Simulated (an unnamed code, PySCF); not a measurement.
System: C2HClF3, net charge 0, doublet state. It need not be the lowest isomer of its formula. 
Coordinates optimised at B3LYP-D3(BJ)/def2-TZVP (unnamed code):
SMILES: FC(F)(F)[CH]Cl
```xyz
7

C     -0.7386    -0.3504    -0.4490
C      0.7112    -0.2614    -0.1418
F      1.2192     0.9650    -0.3855
F      1.3852    -1.1440    -0.9025
F      0.9865    -0.5386     1.1506
Cl    -1.8261     0.6583     0.3499
H     -1.1092    -1.0622    -1.1675
```
Charge 0, spin multiplicity 2.


Quantity: enthalpy of formation at 298 K (from the atomisation energy, B3LYP-D3(BJ)/def2-TZVP harmonic zero-point and thermal terms from PySCF, and the atoms' enthalpies of formation in the G2/97 table; no spin-orbit terms, and no core term in the frozen-core levels), in eV. Correlated levels leave the core frozen unless marked. Open shells are spin-unrestricted. Spin-orbit coupling is left out. No relativistic terms. The coupled-cluster limit lacks core correlation, which all-electron functionals hold. CBS(X,Y): correlation extrapolated as X^-3; Hartree-Fock from the larger set. The bracket is a focal-point correction in the basis named.

| level | program | enthalpy of formation at 298 K (eV) | minus last row |
|---|---|---|---|
| B3LYP-D4/def2-TZVPD | unnamed code + dftd4 | -5.62 | 0.14 |
| B3LYP/def2-TZVPD | unnamed code | -5.39 | 0.37 |
| PBE0/6-31G* | unnamed code | -6.39 | -0.63 |
| PBE-QIDH/def2-TZVPD | unnamed code | -5.79 | -0.03 |
| RI-MP2/cc-pV(Q+d)Z | unnamed code | -6.69 | -0.93 |
| CCSD(T)/6-31G* | unnamed code | -3.95 | 1.81 |
| RI-MP2/CBS(cc-pV(T+d)Z,cc-pV(Q+d)Z)+[CCSD(T)-MP2]/cc-pV(T+d)Z | unnamed code | -5.76 | 0.00 |
